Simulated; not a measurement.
# C2H6N2O2: energies up the ladder, part 2 of 3

Wanted for C2H6N2O2: energies up the ladder.

Gaussian bases.

### 3 Relaxation, PBE0-D4/def2-TZVPP

File input.yaml:

```yaml
crystal:
  periodic: [false, false, false]
  atoms:
    - { symbol: C, position_ang: [-1.29502077, 0.24778826, -1.54871476] }
    - { symbol: O, position_ang: [-0.05056036, 0.69559697, -1.06667656] }
    - { symbol: C, position_ang: [1.03353926, 0.12215524, -1.7577664] }
    - { symbol: "N", position_ang: [0.05050373, -1.4823452, 1.12821093] }
    - { symbol: "N", position_ang: [0.10758962, -0.42101018, 1.55697852] }
    - { symbol: O, position_ang: [0.16725814, 0.66904825, 2.01799811] }
    - { symbol: H, position_ang: [-1.43792552, 0.49054687, -2.63070254] }
    - { symbol: H, position_ang: [-2.0864563, 0.7602795, -0.96691409] }
    - { symbol: H, position_ang: [-1.42162826, -0.85653458, -1.42691713] }
    - { symbol: H, position_ang: [1.00645279, 0.35795079, -2.85034268] }
    - { symbol: H, position_ang: [1.96584106, 0.54240613, -1.33151799] }
    - { symbol: H, position_ang: [1.06183662, -0.99027204, -1.64859541] }
basis:
  gaussian: { orbitals: def2-TZVPP }
hamiltonian:
  xc: pbe0
  dispersion: d4
relax:
  f_tol: 0.002
  max_steps: 150
```

The run is started by

```bash
$ dft run input.yaml --threads 4 --pin off --max-ram 10240MiB --backend cpu --events-out ev --progress --plain --runs-dir out
```

The log of the run:

```text
Warning: RAYON_NUM_THREADS=4 ignored (pool sized by the plan → 4); use --threads N
The last accepted step is kept in <dir> (removed where the run ends without a failure and the disk answers)
Engine: dft, aarch64-unknown-linux-gnu
Functional definition: PBE0
  parameter a = 0.25
  parameter kappa = 0.804
  parameter beta = 0.06672455060314922
  exchange = (1 - a)*pbe_x(kappa = kappa, mu = beta*pi^2/3) + a*exact_x
  correlation = pbe_c(beta = beta)
1326 factors; their error is unknown
mean field evaluation 1: about -9230.2318 eV, gradient 5.8e1 eV
mean field evaluation 2: about -9225.8919 eV, gradient 7.6e1 eV
mean field evaluation 4: about -9236.6653 eV, gradient 1.0e1 eV
mean field evaluation 8: about -9236.8518 eV, gradient 2.1e-1 eV
mean field evaluation 16: about -9236.8702 eV, gradient 1.4e-4 eV
mean field -9236.87016574 eV, -339.4487176156 hartree, gradient 2.0e-5 eV, S^2 0.000000; 0 other end points of the search recorded, 0 dependent functions left out
the calculation of the forces begins
reference -9236.87019693 eV, -339.4487187617 hartree; 24, 24 occupied and 246, 246 virtual orbitals, 1326 factors
relax step   1: F+E_penalty+E_count = -9237.03108740 eV  Δ(F+E_penalty+E_count) = +0.000e0 eV  max|allowed force component| = 3.080e0 eV/Å  Δτ_max = 0.0000 Å  (31 SCF iters, accepted)
[... from here on, the SCF cycles and remarks between the steps are left out ...]
relax step   2: F+E_penalty+E_count = -9237.12875640 eV  Δ(F+E_penalty+E_count) = -9.767e-2 eV  max|allowed force component| = 1.856e-1 eV/Å  Δτ_max = 0.1793 Å  (34 SCF iters, accepted)
relax step   3: F+E_penalty+E_count = -9237.13389803 eV  Δ(F+E_penalty+E_count) = -5.142e-3 eV  max|allowed force component| = 1.568e-1 eV/Å  Δτ_max = 0.1143 Å  (34 SCF iters, accepted)
relax step   4: F+E_penalty+E_count = -9237.13444484 eV  Δ(F+E_penalty+E_count) = -5.468e-4 eV  max|allowed force component| = 4.856e-2 eV/Å  Δτ_max = 0.0332 Å  (36 SCF iters, accepted)
relax step   5: F+E_penalty+E_count = -9237.13447378 eV  Δ(F+E_penalty+E_count) = -2.893e-5 eV  max|allowed force component| = 3.582e-2 eV/Å  Δτ_max = 0.0032 Å  (36 SCF iters, accepted)
relax step   6: F+E_penalty+E_count = -9237.13452854 eV  Δ(F+E_penalty+E_count) = -5.476e-5 eV  max|allowed force component| = 4.821e-3 eV/Å  Δτ_max = 0.0047 Å  (34 SCF iters, accepted)
relax step   7: F+E_penalty+E_count = -9237.13453527 eV  Δ(F+E_penalty+E_count) = -6.726e-6 eV  max|allowed force component| = 9.129e-4 eV/Å  Δτ_max = 0.0051 Å  (35 SCF iters, accepted)
relax step   8: F+E_penalty+E_count = -9237.13454687 eV  Δ(F+E_penalty+E_count) = -1.160e-5 eV  max|allowed force component| = 2.428e-2 eV/Å  Δτ_max = 0.0183 Å  (34 SCF iters, accepted)
relax step   9: F+E_penalty+E_count = -9237.13455974 eV  Δ(F+E_penalty+E_count) = -1.287e-5 eV  max|allowed force component| = 3.176e-2 eV/Å  Δτ_max = 0.0100 Å  (35 SCF iters, accepted)
relax step  10: F+E_penalty+E_count = -9237.13448717 eV  Δ(F+E_penalty+E_count) = +7.256e-5 eV  max|allowed force component| = 1.409e-1 eV/Å  Δτ_max = 0.0536 Å  (33 SCF iters, rejected (line search))
relax step  11: F+E_penalty+E_count = -9237.13386542 eV  Δ(F+E_penalty+E_count) = +6.943e-4 eV  max|allowed force component| = 1.372e-1 eV/Å  Δτ_max = 0.0040 Å  (35 SCF iters, rejected (line search))
relax step  12: F+E_penalty+E_count = -9237.13457297 eV  Δ(F+E_penalty+E_count) = -1.324e-5 eV  max|allowed force component| = 6.386e-3 eV/Å  Δτ_max = 0.0019 Å  (36 SCF iters, accepted)
relax step  13: F+E_penalty+E_count = -9237.13458977 eV  Δ(F+E_penalty+E_count) = -1.680e-5 eV  max|allowed force component| = 9.877e-4 eV/Å  Δτ_max = 0.0096 Å  (34 SCF iters, accepted)
relax step  14: F+E_penalty+E_count = -9237.13463018 eV  Δ(F+E_penalty+E_count) = -4.041e-5 eV  max|allowed force component| = 9.593e-2 eV/Å  Δτ_max = 0.0487 Å  (33 SCF iters, accepted)
relax step  15: F+E_penalty+E_count = -9237.13471760 eV  Δ(F+E_penalty+E_count) = -8.742e-5 eV  max|allowed force component| = 7.118e-2 eV/Å  Δτ_max = 0.0181 Å  (33 SCF iters, accepted)
relax step  16: F+E_penalty+E_count = -9237.13486120 eV  Δ(F+E_penalty+E_count) = -1.436e-4 eV  max|allowed force component| = 1.122e-1 eV/Å  Δτ_max = 0.0602 Å  (34 SCF iters, accepted)
relax step  17: F+E_penalty+E_count = -9237.13491149 eV  Δ(F+E_penalty+E_count) = -5.029e-5 eV  max|allowed force component| = 1.929e-1 eV/Å  Δτ_max = 0.0402 Å  (32 SCF iters, accepted)
relax step  18: F+E_penalty+E_count = -9237.13516391 eV  Δ(F+E_penalty+E_count) = -2.524e-4 eV  max|allowed force component| = 9.486e-2 eV/Å  Δτ_max = 0.0117 Å  (34 SCF iters, accepted)
relax step  19: F+E_penalty+E_count = -9237.13538585 eV  Δ(F+E_penalty+E_count) = -2.219e-4 eV  max|allowed force component| = 3.884e-2 eV/Å  Δτ_max = 0.0308 Å  (32 SCF iters, accepted)
relax step  20: F+E_penalty+E_count = -9237.12352282 eV  Δ(F+E_penalty+E_count) = +1.186e-2 eV  max|allowed force component| = 1.229e0 eV/Å  Δτ_max = 0.1850 Å  (39 SCF iters, rejected (line search))
relax step  21: F+E_penalty+E_count = -9237.13545650 eV  Δ(F+E_penalty+E_count) = -7.065e-5 eV  max|allowed force component| = 9.584e-3 eV/Å  Δτ_max = 0.0124 Å  (35 SCF iters, accepted)
relax step  22: F+E_penalty+E_count = -9237.13509647 eV  Δ(F+E_penalty+E_count) = +3.600e-4 eV  max|allowed force component| = 3.524e-1 eV/Å  Δτ_max = 0.0978 Å  (33 SCF iters, rejected (line search))
relax step  23: F+E_penalty+E_count = -9237.13574053 eV  Δ(F+E_penalty+E_count) = -2.840e-4 eV  max|allowed force component| = 4.853e-2 eV/Å  Δτ_max = 0.0477 Å  (33 SCF iters, accepted)
relax step  24: F+E_penalty+E_count = -9237.13600042 eV  Δ(F+E_penalty+E_count) = -2.599e-4 eV  max|allowed force component| = 1.238e-1 eV/Å  Δτ_max = 0.0488 Å  (33 SCF iters, accepted)
relax step  25: F+E_penalty+E_count = -9237.13621838 eV  Δ(F+E_penalty+E_count) = -2.180e-4 eV  max|allowed force component| = 1.770e-1 eV/Å  Δτ_max = 0.0417 Å  (32 SCF iters, accepted)
relax step  26: F+E_penalty+E_count = -9237.13664377 eV  Δ(F+E_penalty+E_count) = -4.254e-4 eV  max|allowed force component| = 1.203e-1 eV/Å  Δτ_max = 0.0334 Å  (33 SCF iters, accepted)
relax step  27: F+E_penalty+E_count = -9237.13705221 eV  Δ(F+E_penalty+E_count) = -4.084e-4 eV  max|allowed force component| = 2.236e-1 eV/Å  Δτ_max = 0.0774 Å  (34 SCF iters, accepted)
relax step  28: F+E_penalty+E_count = -9237.13754606 eV  Δ(F+E_penalty+E_count) = -4.938e-4 eV  max|allowed force component| = 1.833e-1 eV/Å  Δτ_max = 0.0398 Å  (33 SCF iters, accepted)
relax step  29: F+E_penalty+E_count = -9237.13791449 eV  Δ(F+E_penalty+E_count) = -3.684e-4 eV  max|allowed force component| = 2.245e-1 eV/Å  Δτ_max = 0.0573 Å  (34 SCF iters, accepted)
relax step  30: F+E_penalty+E_count = -9237.13873963 eV  Δ(F+E_penalty+E_count) = -8.251e-4 eV  max|allowed force component| = 1.449e-1 eV/Å  Δτ_max = 0.0399 Å  (33 SCF iters, accepted)
relax step  31: F+E_penalty+E_count = -9237.13966594 eV  Δ(F+E_penalty+E_count) = -9.263e-4 eV  max|allowed force component| = 2.303e-2 eV/Å  Δτ_max = 0.0572 Å  (33 SCF iters, accepted)
relax step  32: F+E_penalty+E_count = -9237.14007731 eV  Δ(F+E_penalty+E_count) = -4.114e-4 eV  max|allowed force component| = 1.329e-1 eV/Å  Δτ_max = 0.0436 Å  (34 SCF iters, accepted)
relax step  33: F+E_penalty+E_count = -9237.13937952 eV  Δ(F+E_penalty+E_count) = +6.978e-4 eV  max|allowed force component| = 4.410e-1 eV/Å  Δτ_max = 0.0841 Å  (33 SCF iters, rejected (line search))
relax step  34: F+E_penalty+E_count = -9237.14076619 eV  Δ(F+E_penalty+E_count) = -6.889e-4 eV  max|allowed force component| = 2.361e-2 eV/Å  Δτ_max = 0.0420 Å  (34 SCF iters, accepted)
relax step  35: F+E_penalty+E_count = -9237.14012538 eV  Δ(F+E_penalty+E_count) = +6.408e-4 eV  max|allowed force component| = 3.979e-1 eV/Å  Δτ_max = 0.0989 Å  (34 SCF iters, rejected (line search))
relax step  36: F+E_penalty+E_count = -9237.14129884 eV  Δ(F+E_penalty+E_count) = -5.326e-4 eV  max|allowed force component| = 7.045e-2 eV/Å  Δτ_max = 0.0481 Å  (33 SCF iters, accepted)
relax step  37: F+E_penalty+E_count = -9237.14170973 eV  Δ(F+E_penalty+E_count) = -4.109e-4 eV  max|allowed force component| = 1.532e-1 eV/Å  Δτ_max = 0.0488 Å  (33 SCF iters, accepted)
relax step  38: F+E_penalty+E_count = -9237.14209313 eV  Δ(F+E_penalty+E_count) = -3.834e-4 eV  max|allowed force component| = 1.961e-1 eV/Å  Δτ_max = 0.0525 Å  (34 SCF iters, accepted)
relax step  39: F+E_penalty+E_count = -9237.14278170 eV  Δ(F+E_penalty+E_count) = -6.886e-4 eV  max|allowed force component| = 1.554e-1 eV/Å  Δτ_max = 0.0460 Å  (33 SCF iters, accepted)
relax step  40: F+E_penalty+E_count = -9237.14260046 eV  Δ(F+E_penalty+E_count) = +1.812e-4 eV  max|allowed force component| = 3.472e-1 eV/Å  Δτ_max = 0.1060 Å  (33 SCF iters, rejected (line search))
relax step  41: F+E_penalty+E_count = -9237.14319735 eV  Δ(F+E_penalty+E_count) = -4.156e-4 eV  max|allowed force component| = 6.318e-2 eV/Å  Δτ_max = 0.0158 Å  (33 SCF iters, accepted)
relax step  42: F+E_penalty+E_count = -9237.14409919 eV  Δ(F+E_penalty+E_count) = -9.018e-4 eV  max|allowed force component| = 1.203e-1 eV/Å  Δτ_max = 0.0816 Å  (33 SCF iters, accepted)
relax step  43: F+E_penalty+E_count = -9237.14323285 eV  Δ(F+E_penalty+E_count) = +8.663e-4 eV  max|allowed force component| = 4.758e-1 eV/Å  Δτ_max = 0.1240 Å  (34 SCF iters, rejected (line search))
relax step  44: F+E_penalty+E_count = -9237.14320567 eV  Δ(F+E_penalty+E_count) = +8.935e-4 eV  max|allowed force component| = 2.867e-1 eV/Å  Δτ_max = 0.0514 Å  (33 SCF iters, rejected (line search))
relax step  45: F+E_penalty+E_count = -9237.14467762 eV  Δ(F+E_penalty+E_count) = -5.784e-4 eV  max|allowed force component| = 1.446e-2 eV/Å  Δτ_max = 0.0250 Å  (33 SCF iters, accepted)
relax step  46: F+E_penalty+E_count = -9237.14551976 eV  Δ(F+E_penalty+E_count) = -8.421e-4 eV  max|allowed force component| = 5.043e-2 eV/Å  Δτ_max = 0.0607 Å  (32 SCF iters, accepted)
relax step  47: F+E_penalty+E_count = -9237.14607023 eV  Δ(F+E_penalty+E_count) = -5.505e-4 eV  max|allowed force component| = 2.912e-1 eV/Å  Δτ_max = 0.0926 Å  (33 SCF iters, accepted)
relax step  48: F+E_penalty+E_count = -9237.14685407 eV  Δ(F+E_penalty+E_count) = -7.838e-4 eV  max|allowed force component| = 4.487e-1 eV/Å  Δτ_max = 0.1128 Å  (34 SCF iters, accepted)
relax step  49: F+E_penalty+E_count = -9237.14959922 eV  Δ(F+E_penalty+E_count) = -2.745e-3 eV  max|allowed force component| = 1.961e-1 eV/Å  Δτ_max = 0.0654 Å  (33 SCF iters, accepted)
relax step  50: F+E_penalty+E_count = -9237.15130600 eV  Δ(F+E_penalty+E_count) = -1.707e-3 eV  max|allowed force component| = 2.107e-2 eV/Å  Δτ_max = 0.0843 Å  (33 SCF iters, accepted)
relax step  51: F+E_penalty+E_count = -9237.14093416 eV  Δ(F+E_penalty+E_count) = +1.037e-2 eV  max|allowed force component| = 1.181e0 eV/Å  Δτ_max = 0.1962 Å  (38 SCF iters, rejected (line search))
relax step  52: F+E_penalty+E_count = -9237.15156540 eV  Δ(F+E_penalty+E_count) = -2.594e-4 eV  max|allowed force component| = 7.027e-2 eV/Å  Δτ_max = 0.0242 Å  (33 SCF iters, accepted)
relax step  53: F+E_penalty+E_count = -9237.15331545 eV  Δ(F+E_penalty+E_count) = -1.750e-3 eV  max|allowed force component| = 1.112e-2 eV/Å  Δτ_max = 0.0771 Å  (33 SCF iters, accepted)
relax step  54: F+E_penalty+E_count = -9237.14931459 eV  Δ(F+E_penalty+E_count) = +4.001e-3 eV  max|allowed force component| = 8.558e-1 eV/Å  Δτ_max = 0.1469 Å  (39 SCF iters, rejected (line search))
relax step  55: F+E_penalty+E_count = -9237.15453209 eV  Δ(F+E_penalty+E_count) = -1.217e-3 eV  max|allowed force component| = 1.505e-2 eV/Å  Δτ_max = 0.0688 Å  (33 SCF iters, accepted)
relax step  56: F+E_penalty+E_count = -9237.15523514 eV  Δ(F+E_penalty+E_count) = -7.030e-4 eV  max|allowed force component| = 2.401e-1 eV/Å  Δτ_max = 0.0732 Å  (33 SCF iters, accepted)
relax step  57: F+E_penalty+E_count = -9237.15603692 eV  Δ(F+E_penalty+E_count) = -8.018e-4 eV  max|allowed force component| = 1.675e-1 eV/Å  Δτ_max = 0.0378 Å  (32 SCF iters, accepted)
relax step  58: F+E_penalty+E_count = -9237.15668015 eV  Δ(F+E_penalty+E_count) = -6.432e-4 eV  max|allowed force component| = 1.161e-1 eV/Å  Δτ_max = 0.0825 Å  (33 SCF iters, accepted)
relax step  59: F+E_penalty+E_count = -9237.15772917 eV  Δ(F+E_penalty+E_count) = -1.049e-3 eV  max|allowed force component| = 9.438e-2 eV/Å  Δτ_max = 0.0362 Å  (34 SCF iters, accepted)
relax step  60: F+E_penalty+E_count = -9237.15822575 eV  Δ(F+E_penalty+E_count) = -4.966e-4 eV  max|allowed force component| = 2.398e-1 eV/Å  Δτ_max = 0.0584 Å  (32 SCF iters, accepted)
relax step  61: F+E_penalty+E_count = -9237.15887043 eV  Δ(F+E_penalty+E_count) = -6.447e-4 eV  max|allowed force component| = 1.278e-1 eV/Å  Δτ_max = 0.0282 Å  (33 SCF iters, accepted)
relax step  62: F+E_penalty+E_count = -9237.15928920 eV  Δ(F+E_penalty+E_count) = -4.188e-4 eV  max|allowed force component| = 5.455e-2 eV/Å  Δτ_max = 0.0420 Å  (33 SCF iters, accepted)
relax step  63: F+E_penalty+E_count = -9237.15954315 eV  Δ(F+E_penalty+E_count) = -2.540e-4 eV  max|allowed force component| = 4.657e-2 eV/Å  Δτ_max = 0.0209 Å  (33 SCF iters, accepted)
relax step  64: F+E_penalty+E_count = -9237.15993598 eV  Δ(F+E_penalty+E_count) = -3.928e-4 eV  max|allowed force component| = 2.670e-2 eV/Å  Δτ_max = 0.0373 Å  (33 SCF iters, accepted)
relax step  65: F+E_penalty+E_count = -9237.16011470 eV  Δ(F+E_penalty+E_count) = -1.787e-4 eV  max|allowed force component| = 4.198e-2 eV/Å  Δτ_max = 0.0395 Å  (33 SCF iters, accepted)
relax step  66: F+E_penalty+E_count = -9237.16023632 eV  Δ(F+E_penalty+E_count) = -1.216e-4 eV  max|allowed force component| = 3.001e-2 eV/Å  Δτ_max = 0.0077 Å  (35 SCF iters, accepted)
relax step  67: F+E_penalty+E_count = -9237.16043994 eV  Δ(F+E_penalty+E_count) = -2.036e-4 eV  max|allowed force component| = 8.788e-3 eV/Å  Δτ_max = 0.0268 Å  (33 SCF iters, accepted)
relax step  68: F+E_penalty+E_count = -9237.16040440 eV  Δ(F+E_penalty+E_count) = +3.555e-5 eV  max|allowed force component| = 6.272e-2 eV/Å  Δτ_max = 0.0460 Å  (32 SCF iters, rejected (line search))
relax step  69: F+E_penalty+E_count = -9237.16054464 eV  Δ(F+E_penalty+E_count) = -1.047e-4 eV  max|allowed force component| = 9.958e-3 eV/Å  Δτ_max = 0.0224 Å  (34 SCF iters, accepted)
relax step  70: F+E_penalty+E_count = -9237.16042287 eV  Δ(F+E_penalty+E_count) = +1.218e-4 eV  max|allowed force component| = 4.395e-2 eV/Å  Δτ_max = 0.0471 Å  (33 SCF iters, rejected (line search))
relax step  71: F+E_penalty+E_count = -9237.16060264 eV  Δ(F+E_penalty+E_count) = -5.800e-5 eV  max|allowed force component| = 1.080e-2 eV/Å  Δτ_max = 0.0201 Å  (33 SCF iters, accepted)
relax step  72: F+E_penalty+E_count = -9237.16044685 eV  Δ(F+E_penalty+E_count) = +1.558e-4 eV  max|allowed force component| = 4.451e-2 eV/Å  Δτ_max = 0.0474 Å  (33 SCF iters, rejected (line search))
relax step  73: F+E_penalty+E_count = -9237.16063173 eV  Δ(F+E_penalty+E_count) = -2.910e-5 eV  max|allowed force component| = 6.233e-3 eV/Å  Δτ_max = 0.0132 Å  (35 SCF iters, accepted)
relax step  74: F+E_penalty+E_count = -9237.16063788 eV  Δ(F+E_penalty+E_count) = -6.144e-6 eV  max|allowed force component| = 1.546e-2 eV/Å  Δτ_max = 0.0246 Å  (33 SCF iters, accepted)
relax step  75: F+E_penalty+E_count = -9237.16064932 eV  Δ(F+E_penalty+E_count) = -1.144e-5 eV  max|allowed force component| = 6.904e-3 eV/Å  Δτ_max = 0.0062 Å  (35 SCF iters, accepted)
relax step  76: F+E_penalty+E_count = -9237.16065466 eV  Δ(F+E_penalty+E_count) = -5.335e-6 eV  max|allowed force component| = 2.509e-3 eV/Å  Δτ_max = 0.0033 Å  (36 SCF iters, accepted)
relax step  77: F+E_penalty+E_count = -9237.16065735 eV  Δ(F+E_penalty+E_count) = -2.696e-6 eV  max|allowed force component| = 1.851e-3 eV/Å  Δτ_max = 0.0038 Å  (36 SCF iters, accepted)
relax step  78: F+E_penalty+E_count = -9237.16065939 eV  Δ(F+E_penalty+E_count) = -2.035e-6 eV  max|allowed force component| = 1.334e-3 eV/Å  Δτ_max = 0.0063 Å  (34 SCF iters, accepted)
1326 factors; their error is unknown
mean field evaluation 576: about -9236.9910 eV, gradient 1.3e-1 eV
mean field -9237.01131787 eV, -339.4539048607 hartree, gradient 2.3e-5 eV, S^2 0.000000; 1 other end points of the search recorded, 0 dependent functions left out
the calculation of the forces begins
reference -9237.01135135 eV, -339.4539060908 hartree; 24, 24 occupied and 246, 246 virtual orbitals, 1326 factors
Total energy: -9237.16069286 eV, -339.4593942902 hartree
Atom 0 at    -1.300373     0.285738    -1.587077 Å, force    -0.000285     0.000076    -0.001016 eV/Å
Atom 1 at    -0.072363     0.009388    -0.973233 Å, force    -0.000075    -0.000095    -0.000931 eV/Å
Atom 2 at     0.952916    -0.207539    -1.901683 Å, force     0.000369    -0.000251    -0.000745 eV/Å
Atom 3 at     1.344781    -0.325122     1.783021 Å, force     0.001236    -0.000335    -0.000191 eV/Å
Atom 4 at     0.257207    -0.081320     1.859365 Å, force    -0.001002     0.000550    -0.000021 eV/Å
Atom 5 at    -0.884219     0.174522     1.953368 Å, force    -0.000332    -0.000170     0.000154 eV/Å
Atom 6 at    -1.244613     1.191200    -2.206320 Å, force    -0.000101    -0.001334     0.000910 eV/Å
Atom 7 at    -2.034956     0.439821    -0.797756 Å, force     0.000132     0.000025    -0.000349 eV/Å
Atom 8 at    -1.627436    -0.547800    -2.223218 Å, force     0.000551     0.001306     0.000950 eV/Å
Atom 9 at     1.114211     0.674912    -2.535475 Å, force    -0.000226    -0.001056     0.000778 eV/Å
Atom 10 at     1.865473    -0.414232    -1.343389 Å, force    -0.000565     0.000096    -0.000475 eV/Å
Atom 11 at     0.730801    -1.063957    -2.552565 Å, force     0.000298     0.001186     0.000936 eV/Å
Dipole moment:    -0.040558     0.011622    -0.298512 e Å
```

Wall time 5.7 min (4 threads of Arm Neoverse V1, shared host); peak memory 0.79 GiB.

Step by step:

| step | energy from step 1 (eV) | largest force component (eV/Å) |
| --- | --- | --- |
| 1 | 0.0000 | 3.0803 |
| 2 | -0.0977 | 0.1856 |
| 3 | -0.1028 | 0.1568 |
| 4 | -0.1034 | 0.0486 |
| 5 | -0.1034 | 0.0358 |
| 6 | -0.1034 | 0.0048 |
| 7 | -0.1034 | 0.0009 |
| 8 | -0.1035 | 0.0243 |
| 9 | -0.1035 | 0.0318 |
| 10 | -0.1034 | 0.1409 |
| 11 | -0.1028 | 0.1372 |
| 12 | -0.1035 | 0.0064 |
| 13 | -0.1035 | 0.0010 |
| 14 | -0.1035 | 0.0959 |
| 15 | -0.1036 | 0.0712 |
| 16 | -0.1038 | 0.1122 |
| 17 | -0.1038 | 0.1929 |
| 18 | -0.1041 | 0.0949 |
| 19 | -0.1043 | 0.0388 |
| 20 | -0.0924 | 1.2293 |
| 21 | -0.1044 | 0.0096 |
| 22 | -0.1040 | 0.3524 |
| 23 | -0.1047 | 0.0485 |
| 24 | -0.1049 | 0.1238 |
| 25 | -0.1051 | 0.1770 |
| 26 | -0.1056 | 0.1203 |
| 27 | -0.1060 | 0.2236 |
| 28 | -0.1065 | 0.1833 |
| 29 | -0.1068 | 0.2245 |
| 30 | -0.1077 | 0.1449 |
| 31 | -0.1086 | 0.0230 |
| 32 | -0.1090 | 0.1329 |
| 33 | -0.1083 | 0.4410 |
| 34 | -0.1097 | 0.0236 |
| 35 | -0.1090 | 0.3979 |
| 36 | -0.1102 | 0.0704 |
| 37 | -0.1106 | 0.1532 |
| 38 | -0.1110 | 0.1961 |
| 39 | -0.1117 | 0.1554 |
| 40 | -0.1115 | 0.3472 |
| 41 | -0.1121 | 0.0632 |
| 42 | -0.1130 | 0.1203 |
| 43 | -0.1121 | 0.4758 |
| 44 | -0.1121 | 0.2867 |
| 45 | -0.1136 | 0.0145 |
| 46 | -0.1144 | 0.0504 |
| 47 | -0.1150 | 0.2912 |
| 48 | -0.1158 | 0.4487 |
| 49 | -0.1185 | 0.1961 |
| 50 | -0.1202 | 0.0211 |
| 51 | -0.1098 | 1.1815 |
| 52 | -0.1205 | 0.0703 |
| 53 | -0.1222 | 0.0111 |
| 54 | -0.1182 | 0.8558 |
| 55 | -0.1234 | 0.0150 |
| 56 | -0.1241 | 0.2401 |
| 57 | -0.1250 | 0.1675 |
| 58 | -0.1256 | 0.1161 |
| 59 | -0.1266 | 0.0944 |
| 60 | -0.1271 | 0.2398 |
| 61 | -0.1278 | 0.1278 |
| 62 | -0.1282 | 0.0545 |
| 63 | -0.1285 | 0.0466 |
| 64 | -0.1288 | 0.0267 |
| 65 | -0.1290 | 0.0420 |
| 66 | -0.1291 | 0.0300 |
| 67 | -0.1294 | 0.0088 |
| 68 | -0.1293 | 0.0627 |
| 69 | -0.1295 | 0.0100 |
| 70 | -0.1293 | 0.0439 |
| 71 | -0.1295 | 0.0108 |
| 72 | -0.1294 | 0.0445 |
| 73 | -0.1295 | 0.0062 |
| 74 | -0.1296 | 0.0155 |
| 75 | -0.1296 | 0.0069 |
| 76 | -0.1296 | 0.0025 |
| 77 | -0.1296 | 0.0019 |
| 78 | -0.1296 | 0.0013 |

Step 1 is the start. Steps 10, 11, 20, 22, 33, 35, 40, 43 and more were tried and not accepted.

Before: Bond lengths: C1–O2 1.408 Å, O2–C3 1.408 Å, N4–N5 1.146 Å, N5–O6 1.185 Å, C1–H7 1.118 Å, C1–H8 1.108 Å, C1–H9 1.118 Å, C3–H10 1.118 Å, C3–H11 1.108 Å, C3–H12 1.118 Å. Angles: C1–O2–C3 112.5°, O2–C1–H7 112.0°, O2–C1–H8 107.7°, O2–C1–H9 112.1°, H7–C1–H8 108.4°, H7–C1–H9 107.8°, H8–C1–H9 108.6°, O2–C3–H10 112.0°, O2–C3–H11 107.7°, O2–C3–H12 112.1°, H10–C3–H11 108.4°, H10–C3–H12 107.8°, H11–C3–H12 108.6°, N4–N5–O6 179.1°.

After: Bond lengths: C1–O2 1.400 Å, O2–C3 1.400 Å, N4–N5 1.117 Å, N5–O6 1.174 Å, C1–H7 1.098 Å, C1–H8 1.089 Å, C1–H9 1.098 Å, C3–H10 1.098 Å, C3–H11 1.090 Å, C3–H12 1.098 Å. Angles: C1–O2–C3 112.5°, O2–C1–H7 111.4°, O2–C1–H8 107.6°, O2–C1–H9 111.4°, H7–C1–H8 109.0°, H7–C1–H9 108.3°, H8–C1–H9 109.0°, O2–C3–H10 111.5°, O2–C3–H11 107.6°, O2–C3–H12 111.4°, H10–C3–H11 109.0°, H10–C3–H12 108.3°, H11–C3–H12 109.0°, N4–N5–O6 179.3°.

[end of part 2 of 3]
